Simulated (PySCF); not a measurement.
Species: C4H5O (doublet state).
Structure used (PBE0-D3(BJ)/def2-SVP), in Å, numbered top down from 1:
```
atom  x, y, z in Å
O1     2.3030   -0.5988    0.1808
C2     1.1431   -0.2563    0.1416
C3     0.3103    0.6469    0.9211
C4    -0.8980    0.3710    0.0805
C5    -0.0465   -0.6110   -0.7685
H6     0.4943    1.2952    1.7828
H7    -1.2869    1.2493   -0.4646
H8    -1.7493   -0.0804    0.6196
H9     0.0939   -0.3379   -1.8253
H10   -0.3460   -1.6687   -0.7129
```

As a line formula: `O=C1[CH]CC1` [radical].

Computed with UKS B3LYP, IGLO-III on C O, pcH-1 on H, non-relativistic, mean-field spin-orbit, GIAO (PySCF). Isolated species at its PBE0-D3(BJ)/def2-SVP geometry, gas phase. No stability test was run, so a lower SCF solution isn't excluded.

Mulliken spin populations: O1 +0.265, C2 -0.091, C3 +0.845, C4 -0.090, C5 +0.014, H6 -0.038, H7 +0.046, H8 +0.045, H9 +0.001, H10 +0.001.

Task: Give the computed dipolar 1H tensors of H7, H8, H9, H10.

Result: 
```json
{"atom": "H7", "position": "β, 2 bonds from C3", "distance from C3 (Å)": "2.20", "T1 (MHz)": "-4.22", "T2": "-2.90", "T3": "7.12"}
{"atom": "H8", "position": "β, 2 bonds from C3", "distance from C3 (Å)": "2.20", "T1 (MHz)": "-4.16", "T2": "-2.96", "T3": "7.13"}
{"atom": "H9", "position": "γ, 3 bonds from C3", "distance from C3 (Å)": "2.93", "T1 (MHz)": "-2.63", "T2": "-1.51", "T3": "4.14"}
{"atom": "H10", "position": "γ, 3 bonds from C3", "distance from C3 (Å)": "2.91", "T1 (MHz)": "-2.67", "T2": "-1.54", "T3": "4.21"}
```

Task: Estimate them with point dipoles: put each population ρk at its nucleus, leave out the nucleus itself and the atom bound to it, and sum T = Σ [ρk/(2S)]·C·(3 n nᵀ − 1)/r³ with C = μ0 gₑ μB g_N μN/(4π h) = 79.06 MHz Å³.

Result: 
| atom | T1 (MHz) | T2 | T3 | T3, computed | difference in T3 (%) |
| --- | --- | --- | --- | --- | --- |
| H7 | -6.74 | -5.31 | 12.05 | 7.12 | +69 |
| H8 | -6.70 | -5.25 | 11.96 | 7.13 | +68 |
| H9 | -2.52 | -1.60 | 4.11 | 4.14 | -1 |
| H10 | -2.56 | -1.63 | 4.19 | 4.21 | 0 |

Task: If all the spin sat on C3, T∥ = 2C/r³. What distance does the computed T3 of H10 then imply?

Result: r = (2 × 79.06/4.21)^(1/3) = 3.35 Å, against 2.91 Å in the structure.

Hardware: one thread of an Arm Neoverse V1, shared host. Cost: 40 s of wall time (with the writing of density and orbital grids).
